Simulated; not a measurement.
Input (RPA@PBE/cc-pVTZ):

Input:
```yaml
crystal:
  periodic: [false, false, false]
  atoms:
    - {symbol: C, position_ang: [-0.01039700, 0.04948473, 0.04581695]}
    - {symbol: C, position_ang: [0.04562202, 0.74152005, 1.29268063]}
    - {symbol: C, position_ang: [-0.01671205, -0.74121037, 1.32473380]}
    - {symbol: C, position_ang: [0.71188699, 0.03234486, -1.25579947]}
    - {symbol: C, position_ang: [-0.80282912, 0.06363022, -1.21668527]}
    - {symbol: H, position_ang: [0.72740551, 1.45715498, 1.72579549]}
    - {symbol: H, position_ang: [-0.95012484, -1.21444087, 1.61781362]}
    - {symbol: H, position_ang: [0.87066798, -1.30201312, 1.60781105]}
    - {symbol: H, position_ang: [1.18804037, -0.89298083, -1.55656501]}
    - {symbol: H, position_ang: [1.23209161, 0.93132286, -1.56122286]}
    - {symbol: H, position_ang: [-1.33361655, -0.83962603, -1.48896764]}
    - {symbol: H, position_ang: [-1.29988894, 0.98596608, -1.48914431]}
basis:
  gaussian:
    orbitals: cc-pVTZ
hamiltonian:
  xc: pbe
magnetization: {spin_polarized: true, initial_magnetization: 1}
correlation: {method: rpa, electrons: outside_noble_gas}
```

Output:

```
WARN dft: RAYON_NUM_THREADS=4 ignored (pool sized by the plan → 4); use --threads N
Functional definition: PBE
integrals: 0.68 GiB planned
1397 factors; integrals over basis functions are off by at most 9.3e-4 eV
mean field: 1.46 GiB planned
mean field evaluation 1: about -5275.8963 eV, gradient 5.3e1 eV
mean field evaluation 2: about -5275.8831 eV, gradient 5.3e1 eV
mean field evaluation 4: about -5288.9024 eV, gradient 1.4e1 eV
mean field evaluation 8: about -5289.7748 eV, gradient 9.0e-2 eV
mean field evaluation 16: about -5289.7733 eV, gradient 2.0e-4 eV
mean field -5289.77329239 eV, -194.3955829582 hartree, gradient 2.2e-6 eV, S^2 0.753295; 0 other end points of the search recorded, 0 dependent functions left out
5 core orbitals not correlated
reference -5259.79491923 eV, -193.2938980648 hartree; 14, 13 occupied and 229, 230 virtual orbitals, 1397 factors
Total energy: -5295.97717156 eV, -194.6235713127 hartree
```
